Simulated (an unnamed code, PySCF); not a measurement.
Molecule: C2H5S (charge 0, doublet). It need not be the lowest isomer of its formula. 
Geometry from a B3LYP-D3(BJ)/def2-TZVP (unnamed code) optimisation:
```xyz
8

C      1.5958     0.6074    -0.0030
C      0.1494     0.8660     0.0027
S     -0.7734    -0.7671    -0.0002
H     -2.0115    -0.2398     0.0057
H     -0.1607     1.4049     0.8964
H     -0.1666     1.4113    -0.8851
H      2.1242     0.4253     0.9220
H      2.1181     0.4320    -0.9328
```
Charge 0, spin multiplicity 2.

Quantity: atomisation energy (electronic, to ground-state atoms), in kcal/mol. Cores are frozen in the correlated levels unless marked. UHF or UKS for open shells. No spin-orbit coupling. No relativistic terms. The coupled-cluster limit lacks core correlation, which all-electron functionals hold. CBS marks a two-point X^-3 extrapolation of the correlation energy; Hartree-Fock from the larger set. [CCSD(T)-MP2]/basis is that difference in the basis named.

```csv
level,program,atomisation energy (kcal/mol)
PBE-D4/def2-TZVPD,unnamed code + dftd4,675.0
TPSS-D3(BJ)/def2-TZVPD,PySCF + dftd3,671.3
M06-L-D4/def2-TZVPD,PySCF + dftd4,(withheld)
B3LYP/def2-TZVPD,unnamed code,(withheld)
PBE0/def2-TZVPD,unnamed code,663.8
PW6B95-D3(BJ)/def2-TZVPD,PySCF + dftd3,662.3
LC-wPBE/def2-TZVPD,unnamed code,658.0
wB97X-V/def2-TZVPD,unnamed code,661.7
B2GP-PLYP-D4/def2-TZVPD,unnamed code + dftd4,650.5
B2PLYP-D3(BJ)/def2-TZVPD,unnamed code + dftd3,653.8
B2PLYP-D4/def2-TZVPD,unnamed code + dftd4,653.2
SCS-MP2/6-31G,unnamed code,548.8
CCSD/cc-pV(T+d)Z,unnamed code,(withheld)
"RI-MP2/CBS(cc-pV(T+d)Z,cc-pV(Q+d)Z)+[CCSD(T)-MP2]/cc-pV(T+d)Z",unnamed code,(withheld)
```

### Question
Some entries are withheld; supply them.

### Answer

- M06-L-D4/def2-TZVPD, atomisation energy (kcal/mol): 659.0
- B3LYP/def2-TZVPD, atomisation energy (kcal/mol): 657.3
- CCSD/cc-pV(T+d)Z, atomisation energy (kcal/mol): 634.8
- RI-MP2/CBS(cc-pV(T+d)Z,cc-pV(Q+d)Z)+[CCSD(T)-MP2]/cc-pV(T+d)Z, atomisation energy (kcal/mol): 660.1
